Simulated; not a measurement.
# Molecular dynamics of FH5SSi

Input file:

```yaml
crystal:
  periodic: [false, false, false]
  atoms:
    - { symbol: Si, position_ang: [-0.246138, 0.043189, -0.127675] }
    - { symbol: H, position_ang: [-0.065575, -0.105795, 1.591484] }
    - { symbol: F, position_ang: [1.389248, -0.151341, -0.040122] }
    - { symbol: H, position_ang: [-0.37265, 1.461054, -0.513478] }
    - { symbol: H, position_ang: [-0.589906, -1.141759, -0.940338] }
    - { symbol: S, position_ang: [-2.590316, 0.180008, 0.689489] }
    - { symbol: H, position_ang: [-2.788202, -1.157341, 0.774732] }
    - { symbol: H, position_ang: [-0.988162, -0.000814, 1.513605] }
basis:
  gaussian: { orbitals: def2-SVP }
hamiltonian:
  xc: b3lyp
md:
  timestep: 0.5
  n_steps: 200
  ensemble: nve
  temperature: 300.0
  initial_velocities: maxwell_boltzmann
  seed: 5640
```

Launched with:

```bash
$ dft run input.yaml --threads 1 --pin off --max-ram 2048MiB --backend cpu --events-out ev --progress --plain --runs-dir out
```

It starts at the highest image of a converged band. Of that band: Neighbouring images differ by up to 1.5 eV, so the band resolves the path poorly. A vibrational analysis at the climbing image gives one clearly imaginary mode, 986i cm⁻¹: a first-order saddle point.

Output, in part (one step line in 7, the closing report, with atoms numbered from 0):

```
md step     0: t =     0.00 fs  T =   300.0 K  F+E_penalty+E_count = -21503.63331862 eV  E_kin = 0.232668 eV  conserved = -21503.40065062 eV  (24 SCF iters)
md step     7: t =     3.50 fs  T =   224.4 K  F+E_penalty+E_count = -21503.57370414 eV  E_kin = 0.174010 eV  conserved = -21503.39969378 eV  (25 SCF iters)
md step    14: t =     7.00 fs  T =   457.5 K  F+E_penalty+E_count = -21503.75499346 eV  E_kin = 0.354813 eV  conserved = -21503.40018045 eV  (25 SCF iters)
md step    21: t =    10.50 fs  T =   704.8 K  F+E_penalty+E_count = -21503.94838821 eV  E_kin = 0.546636 eV  conserved = -21503.40175205 eV  (25 SCF iters)
md step    28: t =    14.00 fs  T =   984.3 K  F+E_penalty+E_count = -21504.16468105 eV  E_kin = 0.763365 eV  conserved = -21503.40131572 eV  (24 SCF iters)
md step    35: t =    17.50 fs  T =  1274.0 K  F+E_penalty+E_count = -21504.38866832 eV  E_kin = 0.988087 eV  conserved = -21503.40058160 eV  (25 SCF iters)
md step    42: t =    21.00 fs  T =  1545.5 K  F+E_penalty+E_count = -21504.59895433 eV  E_kin = 1.198662 eV  conserved = -21503.40029231 eV  (24 SCF iters)
md step    49: t =    24.50 fs  T =  1994.6 K  F+E_penalty+E_count = -21504.94802959 eV  E_kin = 1.546912 eV  conserved = -21503.40111720 eV  (25 SCF iters)
md step    56: t =    28.00 fs  T =  2158.2 K  F+E_penalty+E_count = -21505.07589914 eV  E_kin = 1.673843 eV  conserved = -21503.40205566 eV  (25 SCF iters)
md step    63: t =    31.50 fs  T =  1958.7 K  F+E_penalty+E_count = -21504.91916364 eV  E_kin = 1.519054 eV  conserved = -21503.40010954 eV  (28 SCF iters)
md step    70: t =    35.00 fs  T =  2209.3 K  F+E_penalty+E_count = -21505.11441082 eV  E_kin = 1.713445 eV  conserved = -21503.40096585 eV  (28 SCF iters)
md step    77: t =    38.50 fs  T =  2279.7 K  F+E_penalty+E_count = -21505.16730363 eV  E_kin = 1.768028 eV  conserved = -21503.39927564 eV  (27 SCF iters)
md step    84: t =    42.00 fs  T =  2418.5 K  F+E_penalty+E_count = -21505.27734707 eV  E_kin = 1.875698 eV  conserved = -21503.40164950 eV  (28 SCF iters)
md step    91: t =    45.50 fs  T =  2207.0 K  F+E_penalty+E_count = -21505.11163554 eV  E_kin = 1.711633 eV  conserved = -21503.40000275 eV  (29 SCF iters)
md step    98: t =    49.00 fs  T =  2470.5 K  F+E_penalty+E_count = -21505.31799409 eV  E_kin = 1.916057 eV  conserved = -21503.40193694 eV  (27 SCF iters)
md step   105: t =    52.50 fs  T =  2410.3 K  F+E_penalty+E_count = -21505.26904209 eV  E_kin = 1.869308 eV  conserved = -21503.39973398 eV  (27 SCF iters)
md step   112: t =    56.00 fs  T =  2416.0 K  F+E_penalty+E_count = -21505.27436038 eV  E_kin = 1.873721 eV  conserved = -21503.40063911 eV  (27 SCF iters)
md step   119: t =    59.50 fs  T =  2368.0 K  F+E_penalty+E_count = -21505.23681166 eV  E_kin = 1.836548 eV  conserved = -21503.40026394 eV  (28 SCF iters)
md step   126: t =    63.00 fs  T =  2580.9 K  F+E_penalty+E_count = -21505.40352540 eV  E_kin = 2.001633 eV  conserved = -21503.40189253 eV  (28 SCF iters)
md step   133: t =    66.50 fs  T =  2556.6 K  F+E_penalty+E_count = -21505.38445797 eV  E_kin = 1.982797 eV  conserved = -21503.40166102 eV  (27 SCF iters)
md step   140: t =    70.00 fs  T =  2304.8 K  F+E_penalty+E_count = -21505.18764582 eV  E_kin = 1.787520 eV  conserved = -21503.40012555 eV  (29 SCF iters)
md step   147: t =    73.50 fs  T =  2395.5 K  F+E_penalty+E_count = -21505.25848153 eV  E_kin = 1.857877 eV  conserved = -21503.40060498 eV  (28 SCF iters)
md step   154: t =    77.00 fs  T =  2540.2 K  F+E_penalty+E_count = -21505.37070094 eV  E_kin = 1.970092 eV  conserved = -21503.40060873 eV  (28 SCF iters)
md step   161: t =    80.50 fs  T =  2573.6 K  F+E_penalty+E_count = -21505.39803595 eV  E_kin = 1.995948 eV  conserved = -21503.40208761 eV  (27 SCF iters)
md step   168: t =    84.00 fs  T =  2261.8 K  F+E_penalty+E_count = -21505.15429144 eV  E_kin = 1.754191 eV  conserved = -21503.40010001 eV  (25 SCF iters)
md step   175: t =    87.50 fs  T =  2423.0 K  F+E_penalty+E_count = -21505.28019049 eV  E_kin = 1.879160 eV  conserved = -21503.40103017 eV  (25 SCF iters)
md step   182: t =    91.00 fs  T =  2423.0 K  F+E_penalty+E_count = -21505.27848253 eV  E_kin = 1.879185 eV  conserved = -21503.39929771 eV  (26 SCF iters)
md step   189: t =    94.50 fs  T =  2435.3 K  F+E_penalty+E_count = -21505.29015470 eV  E_kin = 1.888714 eV  conserved = -21503.40144072 eV  (27 SCF iters)
md step   196: t =    98.00 fs  T =  2192.9 K  F+E_penalty+E_count = -21505.10084910 eV  E_kin = 1.700749 eV  conserved = -21503.40009967 eV  (29 SCF iters)
md step   200: t =   100.00 fs  T =  2325.6 K  F+E_penalty+E_count = -21505.20433846 eV  E_kin = 1.803629 eV  conserved = -21503.40070987 eV  (24 SCF iters)
Total energy: -21505.20459039 eV, -790.3016919457 hartree
Atom 0 at     0.970187    -0.060963     0.057769 Å, force     0.889094     0.689716    -0.823908 eV/Å
Atom 1 at     1.239553    -0.664116     1.381219 Å, force     0.165059     0.293153     0.229775 eV/Å
Atom 2 at     2.276355    -0.181399    -0.933459 Å, force    -0.108108     0.002916     0.524379 eV/Å
Atom 3 at     0.556683     1.386467    -0.032528 Å, force     0.089669    -0.343011     0.476841 eV/Å
Atom 4 at    -0.028233    -0.866918    -0.573953 Å, force    -1.030754    -0.637523    -0.401584 eV/Å
Atom 5 at    -4.162312     0.294305     1.027119 Å, force     2.060177    -1.065666     0.110537 eV/Å
Atom 6 at    -4.435977    -0.893532     1.663567 Å, force     0.054649     0.474708    -0.243918 eV/Å
Atom 7 at    -2.747544    -0.073415     0.919619 Å, force    -2.119785     0.585706     0.127878 eV/Å
Dipole moment:    -0.108126    -0.161919     0.318293 e Å
```

The run went to its last step. The conserved energy stayed within 0.3 meV per atom of its start (net change -0.0074 meV per atom), so the integration is sound. The kinetic energy rose, since the run started high on the potential surface and went downhill. It ends in pieces (FH3Si + H2S), so much of that is their flight and rotation, not heat. A run of 0.1 ps of so small a system gives no equilibrium averages. The orbitals stay closed-shell, which can raise the energy where a bond breaks towards radicals; this wasn't checked here.

Between its relaxed ends the band would form Si1–S6, H2–H8 and break Si1–H2, S6–H8. These pairs go: Si1–S6 2.49 → 5.24 Å, H2–H8 0.93 → 4.06 Å, Si1–H2 1.74 → 1.48 Å, S6–H8 1.81 → 1.47 Å. In the last frame they stand as before the step (other bonds may differ from the relaxed reactants and products). It ends as FH3Si + H2S. Pairs count as bonded within 1.25 times the sum of covalent radii (0.12 Å more for H–H).

Last frame:

```xyz
8
Properties=species:S:1:pos:R:3
Si 0.970 -0.061 0.058
H 1.240 -0.664 1.381
F 2.276 -0.181 -0.933
H 0.557 1.387 -0.033
H -0.028 -0.867 -0.574
S -4.162 0.294 1.027
H -4.436 -0.893 1.664
H -2.748 -0.073 0.920
```

Run time: 12 min on 1 thread of Arm Neoverse N1 (shared host), peak memory 0.13 GiB.
